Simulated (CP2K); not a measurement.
# CH3NO (formamide): PBE/DZVP-MOLOPT-SR-GTH (core potential)

Aim: the energy change on altering one bond length of CH3NO (formamide) at PBE/DZVP-MOLOPT-SR-GTH (core potential), from 2 runs. 

The results are computed with CP2K 2026.2.

3 further runs of the same task are left out: 2 that didn't finish, 1 set aside as unsound or not needed.

### Step 1. The molecule

CH3NO: 6 atoms, total charge 0, spin state singlet. SMILES: `NC=O`. The coordinates come from a PBE0-D4/def2-TZVP relaxation. This is one conformer, not always the lowest.

Bond lengths: N1–C2 1.351 Å, C2–O3 1.206 Å, N1–H4 1.006 Å, N1–H5 1.003 Å, C2–H6 1.107 Å. Angles: N1–C2–O3 125.0°, N1–C2–H6 112.3°, O3–C2–H6 122.7°, C2–N1–H4 119.3°, C2–N1–H5 121.3°, H4–N1–H5 119.4°.

### Step 2. The energy at PBE/DZVP-MOLOPT-SR-GTH (core potential)

File job.inp:

```
&GLOBAL
 PROJECT job
 RUN_TYPE ENERGY
 PRINT_LEVEL MEDIUM
&END GLOBAL

&FORCE_EVAL
 METHOD Quickstep
 &DFT
  BASIS_SET_FILE_NAME BASIS_MOLOPT
  POTENTIAL_FILE_NAME GTH_POTENTIALS
  &QS
   METHOD GPW
   EPS_DEFAULT 1.0E-10
  &END QS
  &MGRID
   CUTOFF 400
   REL_CUTOFF 50
   NGRIDS 4
  &END MGRID
  &POISSON
   PERIODIC NONE
   POISSON_SOLVER MULTIPOLE
  &END POISSON
  &SCF
   SCF_GUESS ATOMIC
   EPS_SCF 1.0E-06
   MAX_SCF 30
   &OT
    MINIMIZER DIIS
    PRECONDITIONER FULL_ALL
   &END OT
   &OUTER_SCF
    EPS_SCF 1.0E-06
    MAX_SCF 8
   &END OUTER_SCF
  &END SCF
  &XC
   &XC_FUNCTIONAL PBE
   &END XC_FUNCTIONAL
  &END XC
  &PRINT
   &MOMENTS
    PERIODIC F
    REFERENCE COM
    MAX_MOMENT 1
   &END MOMENTS
   &MO_CUBES
    NLUMO 1
    NHOMO -1
    WRITE_CUBE F
   &END MO_CUBES
   &HIRSHFELD OFF
   &END HIRSHFELD
  &END PRINT
 &END DFT
 &SUBSYS
  &CELL
   ABC 9.3 9.4 8.3
   PERIODIC NONE
  &END CELL
  &COORD
   N      0.135720    -0.591040    -0.333010
   C     -0.134250     0.561630     0.317700
   O     -1.227890     0.902670     0.694540
   H     -0.614220    -1.231790    -0.531520
   H      1.068760    -0.819560    -0.622490
   H      0.771890     1.178090     0.474790
  &END COORD
  &TOPOLOGY
   &CENTER_COORDINATES
   &END CENTER_COORDINATES
  &END TOPOLOGY
  &KIND N
   BASIS_SET DZVP-MOLOPT-SR-GTH-q5
   POTENTIAL GTH-PBE-q5
  &END KIND
  &KIND C
   BASIS_SET DZVP-MOLOPT-SR-GTH-q4
   POTENTIAL GTH-PBE-q4
  &END KIND
  &KIND O
   BASIS_SET DZVP-MOLOPT-SR-GTH-q6
   POTENTIAL GTH-PBE-q6
  &END KIND
  &KIND H
   BASIS_SET DZVP-MOLOPT-SR-GTH-q1
   POTENTIAL GTH-PBE-q1
  &END KIND
 &END SUBSYS
&END FORCE_EVAL
```

Started as:

```
$ OMP_NUM_THREADS=1 cp2k.psmp job.inp > job.out
```

The program printed, shortened:

```text
CP2K| version string:                                       CP2K version 2026.2
[...]
 GLOBAL| Method name                                                        CP2K
[...]
 GLOBAL| Run type                                                         ENERGY
[...]
 DFT| Spin restricted Kohn-Sham (RKS) calculation                            RKS
 DFT| Multiplicity                                                             1
[...]
 DFT| Charge                                                                   0
[...]
 FUNCTIONAL| PBE:
 QS| Method:                                                                 GPW
[...]
 QS| Density cutoff [a.u.]:                                                200.0
[...]
 QS| Relative density cutoff [a.u.]:                                        25.0
[...]
                             - Atoms:                                          6
[...]
                             - Spherical basis functions:                     54
[...]
 Number of electrons:                                                         18
[...]
     1 OT DIIS     0.15E+00    0.7     0.28104555       -31.0690614798 -3.11E+01
[...]
     3 OT DIIS     0.15E+00    0.7     0.00000081       -33.4489130831 -6.10E-11
  *** SCF run converged in     3 steps ***
[...]
  Overlap energy of the core charge distribution:               0.00000100242193
  Self energy of the core charge distribution:                -83.94325572211766
  Core Hamiltonian energy:                                     25.01331140215802
  Hartree energy:                                              34.35916278554567
  Exchange-correlation energy:                                 -8.87813255110210
  Total energy:                                               -33.44891308309413
[...]
                     Mulliken Population Analysis
 #  Atom  Element  Kind  Atomic population                           Net charge
       1     N        1          5.100338                             -0.100338
       2     C        2          3.902213                              0.097787
       3     O        3          6.303077                             -0.303077
       4     H        4          0.874805                              0.125195
       5     H        4          0.887371                              0.112629
       6     H        4          0.932196                              0.067804
 # Total charge                             18.000000                  0.000000
[...]
  Dipole moment [Debye]
    X=  0.2751307E+01 Y= -0.2194761E+01 Z= -0.1652222E+01  Total=      3.8879948
[...]
 HOMO - LUMO gap [eV] :    5.356024
 ENERGY| Total FORCE_EVAL ( QS ) energy [hartree]            -33.448913083094133
[...]
```

Wall time 25 s (1 thread of Arm Neoverse V2, shared host); peak memory 0.63 GiB.

### Step 3. The distorted shape, same level

File mol.inp:

```
&GLOBAL
    PROJECT mol
    RUN_TYPE ENERGY
    PRINT_LEVEL MEDIUM
&END GLOBAL

&FORCE_EVAL
    METHOD Quickstep
    &DFT
        BASIS_SET_FILE_NAME BASIS_MOLOPT
        POTENTIAL_FILE_NAME GTH_POTENTIALS
        CHARGE 0
        MULTIPLICITY 1
        &QS
            METHOD GPW
            EPS_DEFAULT 1.0E-10
        &END QS
        &MGRID
            CUTOFF 400
            REL_CUTOFF 50
            NGRIDS 4
        &END MGRID
        &POISSON
            PERIODIC NONE
            POISSON_SOLVER MULTIPOLE
        &END POISSON
        &SCF
            SCF_GUESS ATOMIC
            EPS_SCF 1.0E-06
            MAX_SCF 50
            &OT ON
                MINIMIZER CG
                PRECONDITIONER FULL_ALL
            &END OT
            &OUTER_SCF
                EPS_SCF 1.0E-06
                MAX_SCF 8
            &END OUTER_SCF
        &END SCF
        &XC
            &XC_FUNCTIONAL PBE
            &END XC_FUNCTIONAL
        &END XC
        &PRINT
            &MOMENTS
                PERIODIC F
                REFERENCE COM
                MAX_MOMENT 1
            &END MOMENTS
            &MO_CUBES
                NLUMO 5
                NHOMO -1
                WRITE_CUBE F
            &END MO_CUBES
            &HIRSHFELD OFF
            &END HIRSHFELD
        &END PRINT
    &END DFT
    &SUBSYS
        &CELL
            ABC [angstrom] 9.6 10.2 8.5
            PERIODIC NONE
        &END CELL
        &COORD
            SCALED T
            N    0.53733583   0.48237926   0.46524571
            C    0.50921396   0.59538613   0.54179982
            O    0.39529312   0.62882142   0.58613394
            H    0.36547250   0.34417662   0.41386606
            H    0.63452750   0.45997534   0.43118924
            H    0.60360354   0.65582338   0.56028100
        &END COORD
        &KIND N
            BASIS_SET DZVP-MOLOPT-SR-GTH-q5
            POTENTIAL GTH-PBE-q5
        &END KIND
        &KIND C
            BASIS_SET DZVP-MOLOPT-SR-GTH-q4
            POTENTIAL GTH-PBE-q4
        &END KIND
        &KIND O
            BASIS_SET DZVP-MOLOPT-SR-GTH-q6
            POTENTIAL GTH-PBE-q6
        &END KIND
        &KIND H
            BASIS_SET DZVP-MOLOPT-SR-GTH-q1
            POTENTIAL GTH-PBE-q1
        &END KIND
    &END SUBSYS
&END FORCE_EVAL
```

Started as:

```
$ OMP_NUM_THREADS=1 cp2k.psmp mol.inp > mol.out
```

The program printed, shortened:

```text
CP2K| version string:                                       CP2K version 2026.2
[...]
 GLOBAL| Method name                                                        CP2K
[...]
 GLOBAL| Run type                                                         ENERGY
[...]
 DFT| Spin restricted Kohn-Sham (RKS) calculation                            RKS
 DFT| Multiplicity                                                             1
[...]
 DFT| Charge                                                                   0
[...]
 FUNCTIONAL| PBE:
 QS| Method:                                                                 GPW
[...]
 QS| Density cutoff [a.u.]:                                                200.0
[...]
 QS| Relative density cutoff [a.u.]:                                        25.0
[...]
                             - Atoms:                                          6
[...]
                             - Spherical basis functions:                     54
[...]
 Number of electrons:                                                         18
[...]
     1 OT CG       0.15E+00    0.8     0.33608300       -31.4638754955 -3.15E+01
[...]
     2 OT CG       0.22E+00    0.8     0.00000073       -33.2546488599 -1.35E-10
  *** SCF run converged in     2 steps ***
[...]
  Overlap energy of the core charge distribution:               0.00000088839459
  Self energy of the core charge distribution:                -83.94325572211766
  Core Hamiltonian energy:                                     24.63043241169794
  Hartree energy:                                              34.74536835756666
  Exchange-correlation energy:                                 -8.68719479549050
  Total energy:                                               -33.25464885994896
[...]
  Dipole moment [Debye]
    X=  0.1759405E+01 Y= -0.2272972E+01 Z= -0.1514119E+01  Total=      3.2487635
[...]
 HOMO - LUMO gap [eV] :    1.236699
 ENERGY| Total FORCE_EVAL ( QS ) energy [hartree]            -33.254648859948958
[...]
```

Wall time 69 s (1 thread of Arm Neoverse V2, shared host); peak memory 0.69 GiB.

### Step 4. What came out

At PBE/DZVP-MOLOPT-SR-GTH (core potential):

| quantity | value |
| --- | --- |
| first shape: total energy | -33.44891 Eh |
| first shape: dipole moment | 3.89 D |
| first shape: HOMO energy | -5.82 eV |
| first shape: LUMO energy | -0.46 eV |
| first shape: HOMO–LUMO gap | 5.36 eV |
| distorted shape: total energy | -33.25465 Eh |
| distorted shape: dipole moment | 3.25 D |
| distorted shape: HOMO energy | -6.08 eV |
| distorted shape: LUMO energy | -4.85 eV |
| distorted shape: HOMO–LUMO gap | 1.24 eV |
| energy change with the N1–H4 bond stretched from 1.006 to 2.214 Å | 5.286 eV |

In words: One bond (distorted shape) is far stretched, which a spin-restricted single reference describes badly; a broken-symmetry solution may lie lower. With the N1–H4 bond stretched from 1.006 to 2.214 Å the energy rises by 5.29 eV (122 kcal/mol). The first shape isn't relaxed at this level, so the change isn't measured from a minimum. A restricted reference can't describe the breaking bond well at this length.
